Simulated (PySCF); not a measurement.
# NH3: NMR shifts at several levels of theory, part 2 of 2

PySCF 2.14.0. Atoms count from 0. The steps go on from the part before.

## Step 8: NMR shieldings: BP86/def2-TZVP

The job: settings as JSON, then the geometry in Å.

```
{"job": {"kind": "nmr", "xc": "BP86", "basis": "def2-TZVP", "pop": false}, "charge": 0, "multiplicity": 1}
N      0.005567     0.002694     0.269341
H      0.924501    -0.196064    -0.106804
H     -0.630350    -0.700539    -0.086466
H     -0.289484     0.898682    -0.098925
```

Method: GIAO BP86/def2-TZVP NMR shielding, non-relativistic, gas phase.

The program printed:

```text
coarse grid: 2928 points
cycle   1  E = -56.5394309019  dE = -5.215e-02  |g| = 4.829e-01  |ddm| = 1.106e+00
cycle   2  E = -56.4237539184  dE =  1.157e-01  |g| = 8.715e-01  |ddm| = 8.060e-01
cycle   3  E = -56.5903338763  dE = -1.666e-01  |g| = 1.983e-02  |ddm| = 5.468e-01
cycle   4  E = -56.5904178170  dE = -8.394e-05  |g| = 5.845e-03  |ddm| = 2.063e-02
cycle   5  E = -56.5904247463  dE = -6.929e-06  |g| = 7.018e-04  |ddm| = 5.166e-03
final grid: 27112 points
cycle   6  E = -56.5836886425  dE = -1.608e-05  |g| = 4.454e-03  |ddm| = 9.646e-03
cycle   7  E = -56.5836805754  dE =  8.067e-06  |g| = 7.720e-03  |ddm| = 6.206e-03
cycle   8  E = -56.5836924672  dE = -1.189e-05  |g| = 3.311e-04  |ddm| = 4.076e-03
cycle   9  E = -56.5836924895  dE = -2.227e-08  |g| = 2.902e-05  |ddm| = 2.449e-04
cycle  10  E = -56.5836924897  dE = -1.957e-10  |g| = 1.685e-06  |ddm| = 3.103e-05
converged SCF energy = -56.5836924897

GIAO shielding tensors (ppm)
atom      isotropic    diamagn.    paramagn.     s11        s22        s33       span
  0 N      266.008     314.499     -48.491    230.249    283.879    283.897     53.648
  1 H       32.308      30.750       1.558     26.888     27.795     42.242     15.355
  2 H       32.305      30.749       1.556     26.886     27.792     42.238     15.352
  3 H       32.306      30.749       1.557     26.887     27.793     42.239     15.353
```

It took 0.6 s on 1 thread, shared host.

Key values: δ N0 0.0, H1 -0.37 ppm (means over like atoms).

## Step 9: Shielding tensors: OPBE/def2-TZVP

The job: settings as JSON, then the geometry in Å.

```
{"job": {"kind": "nmr", "xc": "OPBE", "basis": "def2-TZVP", "pop": false}, "charge": 0, "multiplicity": 1}
N      0.005567     0.002694     0.269341
H      0.924501    -0.196064    -0.106804
H     -0.630350    -0.700539    -0.086466
H     -0.289484     0.898682    -0.098925
```

With the program's defaults for keys left out, this is: GIAO OPBE/def2-TZVP NMR shielding, non-relativistic, gas phase.

The program printed:

```text
coarse grid: 2928 points
cycle   1  E = -56.5239301220  dE = -6.546e-02  |g| = 4.537e-01  |ddm| = 1.089e+00
cycle   2  E = -56.4331732442  dE =  9.076e-02  |g| = 7.815e-01  |ddm| = 8.214e-01
cycle   3  E = -56.5697791928  dE = -1.366e-01  |g| = 1.716e-02  |ddm| = 5.573e-01
cycle   4  E = -56.5698320296  dE = -5.284e-05  |g| = 5.436e-03  |ddm| = 1.939e-02
cycle   5  E = -56.5698382070  dE = -6.177e-06  |g| = 3.335e-04  |ddm| = 4.686e-03
final grid: 27112 points
cycle   6  E = -56.5596549516  dE = -3.955e-05  |g| = 6.303e-03  |ddm| = 2.002e-02
cycle   7  E = -56.5596414051  dE =  1.355e-05  |g| = 1.025e-02  |ddm| = 9.126e-03
cycle   8  E = -56.5596630591  dE = -2.165e-05  |g| = 4.156e-04  |ddm| = 5.859e-03
cycle   9  E = -56.5596630944  dE = -3.522e-08  |g| = 3.125e-05  |ddm| = 3.218e-04
cycle  10  E = -56.5596630946  dE = -2.331e-10  |g| = 1.983e-06  |ddm| = 2.993e-05
converged SCF energy = -56.5596630946

GIAO shielding tensors (ppm)
atom      isotropic    diamagn.    paramagn.     s11        s22        s33       span
  0 N      269.618     315.532     -45.915    234.936    286.949    286.967     52.031
  1 H       32.274      30.516       1.758     26.748     27.676     42.397     15.650
  2 H       32.270      30.516       1.755     26.746     27.672     42.393     15.647
  3 H       32.271      30.515       1.756     26.747     27.673     42.394     15.647
```

Wall time 0.6 s (1 thread, shared host).

In short: δ N0 0.0, H1 -0.39 ppm (means over like atoms).

## Step 10: NMR shieldings: KT2/def2-TZVP

The job: settings as JSON, then the geometry in Å.

```
{"job": {"kind": "nmr", "xc": "KT2", "basis": "def2-TZVP", "pop": false}, "charge": 0, "multiplicity": 1}
N      0.005567     0.002694     0.269341
H      0.924501    -0.196064    -0.106804
H     -0.630350    -0.700539    -0.086466
H     -0.289484     0.898682    -0.098925
```

Method: GIAO KT2/def2-TZVP NMR shielding, non-relativistic, gas phase.

The program printed:

```text
coarse grid: 2928 points
cycle   1  E = -57.4027902785  dE = -5.777e-02  |g| = 4.728e-01  |ddm| = 1.101e+00
cycle   2  E = -57.3036009503  dE =  9.919e-02  |g| = 8.109e-01  |ddm| = 7.988e-01
cycle   3  E = -57.4523282635  dE = -1.487e-01  |g| = 1.684e-02  |ddm| = 5.432e-01
cycle   4  E = -57.4523962602  dE = -6.800e-05  |g| = 4.699e-03  |ddm| = 1.937e-02
cycle   5  E = -57.4524008612  dE = -4.601e-06  |g| = 6.331e-04  |ddm| = 4.109e-03
final grid: 27112 points
cycle   6  E = -57.4383820394  dE = -6.070e-05  |g| = 8.356e-03  |ddm| = 1.961e-02
cycle   7  E = -57.4383575382  dE =  2.450e-05  |g| = 1.345e-02  |ddm| = 1.123e-02
cycle   8  E = -57.4383949753  dE = -3.744e-05  |g| = 5.901e-04  |ddm| = 7.549e-03
cycle   9  E = -57.4383950508  dE = -7.551e-08  |g| = 7.787e-05  |ddm| = 4.095e-04
cycle  10  E = -57.4383950522  dE = -1.395e-09  |g| = 5.521e-06  |ddm| = 6.775e-05
cycle  11  E = -57.4383950522  dE = -7.361e-12  |g| = 5.623e-07  |ddm| = 4.096e-06
converged SCF energy = -57.4383950522

GIAO shielding tensors (ppm)
atom      isotropic    diamagn.    paramagn.     s11        s22        s33       span
  0 N      269.885     317.256     -47.372    235.884    286.876    286.894     51.009
  1 H       32.359      30.726       1.633     26.920     27.848     42.307     15.387
  2 H       32.355      30.725       1.631     26.918     27.845     42.302     15.384
  3 H       32.356      30.725       1.632     26.919     27.846     42.304     15.384
```

It took 0.6 s on 1 thread, shared host.

This run: δ N0 0.0, H1 -0.42 ppm (means over like atoms).

## Step 11: Shielding tensors: KT3/def2-TZVP

The job: settings as JSON, then the geometry in Å.

```
{"job": {"kind": "nmr", "xc": "KT3", "basis": "def2-TZVP", "pop": false}, "charge": 0, "multiplicity": 1}
N      0.005567     0.002694     0.269341
H      0.924501    -0.196064    -0.106804
H     -0.630350    -0.700539    -0.086466
H     -0.289484     0.898682    -0.098925
```

With the program's defaults for keys left out, this is: GIAO KT3/def2-TZVP NMR shielding, non-relativistic, gas phase.

The program printed:

```text
coarse grid: 2928 points
cycle   1  E = -57.3543158879  dE = -5.863e-02  |g| = 4.842e-01  |ddm| = 1.094e+00
cycle   2  E = -57.2456995686  dE =  1.086e-01  |g| = 8.348e-01  |ddm| = 9.080e-01
cycle   3  E = -57.4062775938  dE = -1.606e-01  |g| = 1.688e-02  |ddm| = 6.469e-01
cycle   4  E = -57.4063409709  dE = -6.338e-05  |g| = 4.923e-03  |ddm| = 2.310e-02
cycle   5  E = -57.4063462082  dE = -5.237e-06  |g| = 3.463e-04  |ddm| = 4.004e-03
final grid: 27112 points
cycle   6  E = -57.3925151955  dE = -6.708e-05  |g| = 3.519e-03  |ddm| = 2.291e-02
cycle   7  E = -57.3925125027  dE =  2.693e-06  |g| = 4.791e-03  |ddm| = 4.228e-03
cycle   8  E = -57.3925171942  dE = -4.692e-06  |g| = 6.810e-04  |ddm| = 3.005e-03
cycle   9  E = -57.3925172954  dE = -1.012e-07  |g| = 6.682e-05  |ddm| = 4.944e-04
cycle  10  E = -57.3925172964  dE = -1.028e-09  |g| = 4.895e-06  |ddm| = 5.581e-05
cycle  11  E = -57.3925172965  dE = -6.224e-12  |g| = 5.729e-07  |ddm| = 3.744e-06
converged SCF energy = -57.3925172965

GIAO shielding tensors (ppm)
atom      isotropic    diamagn.    paramagn.     s11        s22        s33       span
  0 N      268.477     316.499     -48.022    234.052    285.681    285.699     51.648
  1 H       32.448      30.676       1.772     27.035     28.022     42.287     15.252
  2 H       32.445      30.675       1.769     27.033     28.019     42.282     15.250
  3 H       32.445      30.675       1.770     27.033     28.019     42.284     15.250
```

Wall time 0.6 s (1 thread, shared host).

In short: δ N0 0.0, H1 -0.34 ppm (means over like atoms).

## Step 12: Shielding tensors: B97-D/def2-TZVP

The job: settings as JSON, then the geometry in Å.

```
{"job": {"kind": "nmr", "xc": "B97-D", "basis": "def2-TZVP", "pop": false}, "charge": 0, "multiplicity": 1}
N      0.005567     0.002694     0.269341
H      0.924501    -0.196064    -0.106804
H     -0.630350    -0.700539    -0.086466
H     -0.289484     0.898682    -0.098925
```

Method: GIAO B97-D/def2-TZVP NMR shielding, non-relativistic, gas phase.

The program printed:

```text
coarse grid: 2928 points
cycle   1  E = -56.5077231158  dE = -5.527e-02  |g| = 4.728e-01  |ddm| = 1.102e+00
cycle   2  E = -56.4027976092  dE =  1.049e-01  |g| = 8.368e-01  |ddm| = 8.135e-01
cycle   3  E = -56.5572157745  dE = -1.544e-01  |g| = 1.830e-02  |ddm| = 5.507e-01
cycle   4  E = -56.5572820102  dE = -6.624e-05  |g| = 5.708e-03  |ddm| = 1.901e-02
cycle   5  E = -56.5572887780  dE = -6.768e-06  |g| = 5.861e-04  |ddm| = 5.263e-03
final grid: 27112 points
cycle   6  E = -56.5495226639  dE = -2.198e-05  |g| = 5.894e-03  |ddm| = 1.486e-02
cycle   7  E = -56.5495097425  dE =  1.292e-05  |g| = 9.807e-03  |ddm| = 8.066e-03
cycle   8  E = -56.5495290950  dE = -1.935e-05  |g| = 3.796e-04  |ddm| = 5.302e-03
cycle   9  E = -56.5495291247  dE = -2.971e-08  |g| = 5.010e-05  |ddm| = 2.764e-04
cycle  10  E = -56.5495291253  dE = -5.791e-10  |g| = 2.486e-06  |ddm| = 4.006e-05
converged SCF energy = -56.5495291253

GIAO shielding tensors (ppm)
atom      isotropic    diamagn.    paramagn.     s11        s22        s33       span
  0 N      264.613     314.551     -49.938    229.110    282.356    282.374     53.264
  1 H       32.372      30.716       1.656     26.978     27.943     42.195     15.217
  2 H       32.369      30.715       1.653     26.976     27.940     42.190     15.214
  3 H       32.369      30.715       1.654     26.977     27.940     42.192     15.215
```

It took 0.6 s on 1 thread, shared host.

Key values: δ N0 0.0, H1 -0.26 ppm (means over like atoms).

## Step 13: NMR shieldings: B3LYP/def2-TZVP

The job: settings as JSON, then the geometry in Å.

```
{"job": {"kind": "nmr", "xc": "B3LYP", "basis": "def2-TZVP", "pop": false}, "charge": 0, "multiplicity": 1}
N      0.005567     0.002694     0.269341
H      0.924501    -0.196064    -0.106804
H     -0.630350    -0.700539    -0.086466
H     -0.289484     0.898682    -0.098925
```

With the program's defaults for keys left out, this is: GIAO B3LYP/def2-TZVP NMR shielding, non-relativistic, gas phase.

The program printed:

```text
coarse grid: 2928 points
cycle   1  E = -56.5522898607  dE = -7.752e-02  |g| = 4.158e-01  |ddm| = 1.102e+00
cycle   2  E = -56.5117368524  dE =  4.055e-02  |g| = 6.084e-01  |ddm| = 5.730e-01
cycle   3  E = -56.5899499453  dE = -7.821e-02  |g| = 1.751e-02  |ddm| = 3.416e-01
cycle   4  E = -56.5900124177  dE = -6.247e-05  |g| = 3.633e-03  |ddm| = 1.430e-02
cycle   5  E = -56.5900149248  dE = -2.507e-06  |g| = 3.100e-04  |ddm| = 2.556e-03
final grid: 27112 points
cycle   6  E = -56.5857016425  dE = -9.253e-06  |g| = 4.526e-03  |ddm| = 8.783e-03
cycle   7  E = -56.5856972092  dE =  4.433e-06  |g| = 6.552e-03  |ddm| = 5.623e-03
cycle   8  E = -56.5857056561  dE = -8.447e-06  |g| = 1.238e-04  |ddm| = 3.284e-03
cycle   9  E = -56.5857056592  dE = -3.067e-09  |g| = 2.576e-05  |ddm| = 8.337e-05
cycle  10  E = -56.5857056593  dE = -1.589e-10  |g| = 2.240e-06  |ddm| = 3.054e-05
converged SCF energy = -56.5857056593

GIAO shielding tensors (ppm)
atom      isotropic    diamagn.    paramagn.     s11        s22        s33       span
  0 N      265.026     313.856     -48.830    229.670    282.694    282.713     53.043
  1 H       32.261      30.688       1.573     26.792     27.726     42.265     15.472
  2 H       32.258      30.687       1.570     26.791     27.722     42.260     15.470
  3 H       32.259      30.687       1.571     26.791     27.723     42.262     15.470
```

Run time: 0.5 s. Hardware: 1 thread, shared host.

In short: δ N0 0.0, H1 -0.16 ppm (means over like atoms).

## Step 14: Side by side: NMR shifts

Isotropic shieldings (ppm), means over like atoms, with basis size and wall time:

```
            run     H1     N0  functions   time
 X3LYP/def2-SVP  32.06  270.6         29  0.5 s
  PW91/def2-SVP  32.11  269.9         29  0.3 s
   HF/def2-TZVP  32.03  265.1         49  0.1 s
  LDA/def2-TZVP  31.90  271.7         49  0.4 s
  PBE/def2-TZVP  32.28  267.9         49  0.6 s
 BLYP/def2-TZVP  32.41  264.7         49  0.6 s
 BP86/def2-TZVP  32.31  266.0         49  0.6 s
 OPBE/def2-TZVP  32.27  269.6         49  0.6 s
  KT2/def2-TZVP  32.36  269.9         49  0.6 s
  KT3/def2-TZVP  32.45  268.5         49  0.6 s
B97-D/def2-TZVP  32.37  264.6         49  0.6 s
B3LYP/def2-TZVP  32.26  265.0         49  0.5 s
```

## Step 15: What came out

What follows sums up all 2 parts.

| quantity | value |
| --- | --- |
| 1H shifts against TMS (X3LYP/def2-SVP, means over atoms taken as alike) | -0.20 ppm |
| shieldings of N (X3LYP/def2-SVP) | N0 270.6 ppm |
| range of the shielding of N0 | 264.6 to 271.7 ppm |

Single values in the summary come from the first run of each kind that ended normally (X3LYP/def2-SVP), which need not be the best level. At X3LYP/def2-SVP: The widest tensor belongs to N0: span 52 ppm, with a paramagnetic part of -35 ppm. Across the 12 runs the shielding of N0 moves most, between 264.6 (B97-D/def2-TZVP) and 271.7 ppm (LDA/def2-TZVP).
